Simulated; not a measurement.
## All-electron equations of state of elemental crystals

All-electron LAPW, scalar-relativistic, no spin, Fermi–Dirac smearing 0.136 eV, k-meshes of 8 to 18 points an axis; Birch–Murnaghan fits to pressures. Some or most of these lattices are hypothetical for the element, and V0 is the minimum nearest the starting volume; lattices without a usable fit are left out; mesh and smearing are coarse, and magnetic elements are treated as non-magnetic.

```
element  lattice  functional  V0 (Å³/atom)  B0 (GPa)   B′  k-points per axis
     Cm      bcc         LDA         15.15       222  6.3                 15
     Cm      bcc         PBE         16.72       136  7.1                 14
     Cm      bcc      PBEsol         15.56       193  6.7                 15
     Cm  diamond         LDA         18.23       261  5.8                  9
     Cm  diamond         PBE         19.44       199  5.7                  9
     Cm  diamond      PBEsol         18.59       239  5.8                  9
     Cm      fcc         LDA         16.02       176  5.9                 14
     Cm      fcc      PBEsol         16.53       152  6.0                 14
     Cm       sc         LDA         15.20       244  6.6                 13
     Cm       sc      PBEsol         15.59       212  6.8                 13
```

**Question.** Give V0 and B0 for fcc Cm in PBE.

**Answer.** 17.88 Å³/atom and 107.9 GPa.

**Question.** Give V0 and B0 for sc Cm in PBE.

**Answer.** 16.66 Å³/atom and 153.6 GPa.
